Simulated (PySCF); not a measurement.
One ligand changed at a time: Mo(CO)5L. Gas-phase values, no solvent. One relaxed conformer stands for each flexible species; it need not be the lowest. Multiplicities are imposed; where one is given, others were not computed. Strings in code marks are SMILES.

The HOMO–LUMO gap from two functionals at the same geometries (BP86-D3(BJ)/def2-SVP), both in PySCF: PBE-D3(BJ)/def2-TZVP and TPSSh-D3(BJ)/def2-TZVP. 

| species | TPSSh-D3(BJ)/def2-TZVP (eV) |
|---|---|
| L = H2O ([Mo(CO)5(H2O)]) | 3.12 |
| L = CS ([Mo(CO)5(CS)]) | 3.70 |
| free ligand H2S (`S`) | 6.79 |
| free ligand O(CH3)2 | 7.71 |

Problem. What does PBE-D3(BJ)/def2-TZVP give for each?

Solution. 
- L = H2O ([Mo(CO)5(H2O)]): 2.34
- L = CS ([Mo(CO)5(CS)]): 2.98
- free ligand H2S (`S`): 5.61
- free ligand O(CH3)2: 6.38
Over these rows, drawn at random from the members with no instability flagged (it was tested for open shells, ions and some series alone), PBE minus TPSSh-D3(BJ): mean -1.00 eV, from -1.33 eV to -0.71 eV.
